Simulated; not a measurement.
in.yaml

```yaml
crystal:
  periodic: [false, false, false]
  atoms:
    - {symbol: Ga, position_ang: [0.000000, -0.013364, 0.269082]}
    - {symbol: Be, position_ang: [0.000000, -0.212196, -2.016183]}
    - {symbol: H, position_ang: [0.000000, 2.821757, -0.586342]}
basis:
  gaussian: {orbitals: cc-pVDZ}
magnetization: {spin_polarized: true, initial_magnetization: 0}
hamiltonian: {xc: {name: wB97M-V}}
output: {forces: true, orbitals: {seedname: orbitals}}
```

```sh
$ dft run in.yaml --threads 1 --pin off --events-out ev --progress --plain --max-ram 2393MiB
```

Output:

```
  # Of w^i u^j: cxij and so on, Table III.
  gx(w, u) = 1 - cx + cx01*u + cx10*w
  gss(w, u) = css00 + css04*u^4 + css10*w + css20*w^2 + css43*w^4*u^3
  gos(w, u) = cos00 + cos10*w + (cos20 + cos21*u)*w^2 + (cos60 + cos61*u)*w^6
      + integral(e_c_pw_mod_opposite_spin*gos(b97_w_opposite, b97_u_opposite)) + vv10(b, c)
496 factors; integrals over basis functions are off by at most 8.5e-4 eV
159 factors; integrals over basis functions are off by at most 2.2e-5 eV
mean field evaluation 1: about -52784.4639 eV, gradient 1.0e1 eV
mean field evaluation 2: about -52785.3790 eV, gradient 8.5e0 eV
mean field evaluation 4: about -52786.4037 eV, gradient 6.5e-1 eV
mean field evaluation 8: about -52786.4280 eV, gradient 8.1e-2 eV
mean field evaluation 16: about -52786.4285 eV, gradient 6.0e-4 eV
mean field evaluation 32: about -52786.4492 eV, gradient 2.7e-5 eV
mean field -52786.44919350 eV, -1939.8662279209 hartree, gradient 2.7e-5 eV, S^2 0.247037; 6 other end points of the search recorded, 0 dependent functions left out
the calculation of the forces begins
reference -52786.44923076 eV, -1939.8662292900 hartree; 18, 18 occupied and 28, 28 virtual orbitals, 496 factors
Total energy: -52786.44923076 eV, -1939.8662292900 hartree
Atom 0 at     0.000000    -0.013364     0.269082 Å, force     0.000000     1.118764     0.838373 eV/Å
Atom 1 at     0.000000    -0.212196    -2.016183 Å, force    -0.000000     0.293781    -0.960412 eV/Å
Atom 2 at     0.000000     2.821757    -0.586342 Å, force    -0.000000    -1.412544     0.122040 eV/Å
Dipole moment:     0.000000    -0.729072    -0.153725 e Å
```

Forces (eV/Å):
```
Ga   0.000  1.119  0.838
Be   0.000  0.294 -0.960
H    0.000 -1.413  0.122
```

Ran on 1 thread of Arm Neoverse V2, shared host: 17 s wall, 0.2 GiB peak host memory.
